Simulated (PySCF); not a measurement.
**Telling isomers of C5H8 apart by NMR**

Averaged over atoms made equivalent by symmetry, fast rotation or ring inversion, in vacuum, no relativistic terms, a single conformation. GFN2-xTB structure; couplings computed with B3LYP/pcJ-1 (spin–dipole term left out of most H,H and C,H couplings); shieldings: GIAO PBE0/pcSseg-1; PySCF 2.14.

Chemical shifts δ = σref − σ; ¹H and ¹³C vs TMS, all at this level. Multiplet labels drop J under 1 Hz and among equivalent protons, and merge close values. Unscaled 3J(H,H) run several per cent high. Shifts are as computed. Against solution values, carbons near 30 ppm lie about +3 ppm off and those near 130 ppm about +5 ppm. Of 1211 compounds with measured shifts, 218 miss one by over three times the rms of a fit or turn the order of signals round; such compounds aren't used in these exercises.

(1) Tabulate the signals of `CC=C=CC`, `C=C=C(C)C` and their relative energies.

(2) What is the quickest way to tell CC=C=CC from C=C=C(C)C?

Results:

(1) 
```json
{"SMILES": "CC=C=CC", "carbon types": "1×C 2×CH 2×CH3", "δC": "216.8, 91.4, 18.7", "δH": "5.29 (m, 2H), 1.78 (m, 6H)", "E rel. (kcal/mol)": "0.5"}
{"SMILES": "C=C=C(C)C", "carbon types": "2×C 1×CH2 2×CH3", "δC": "219.1, 100.2, 76.1, 23.2", "δH": "4.81 (sept, 2H), 1.79 (t, 6H)", "E rel. (kcal/mol)": "0.0"}
```

Energies are electronic energies at PBE0/pcSseg-1 on these geometries, without zero-point or thermal terms, each for the one conformer computed, which needn't be the lowest.

(2) Count the carbon signals: 3 against 4. The first has a terminal carbon of a cumulated C=C=C unit (CH) at 91.4 ppm, the second a terminal carbon of a cumulated C=C=C unit (C) at 100.2 ppm. Their most deshielded carbons lie at 216.8 and 219.1 ppm. In the proton spectra the most deshielded non-exchanging signals are 5.29 (m, 2H) and 4.81 (sept, J = 3.9 Hz, 2H).

Wall times with 13 atoms in the input: PBE0/pcSseg-1 NMR shielding (2 runs), 8.6 to 15 s each; B3LYP/pcJ-1 indirect spin-spin coupling (2 runs), 20 to 34 s each. They ran on one thread (processor not recorded). The times give a sense of scale, and aren't a controlled comparison.
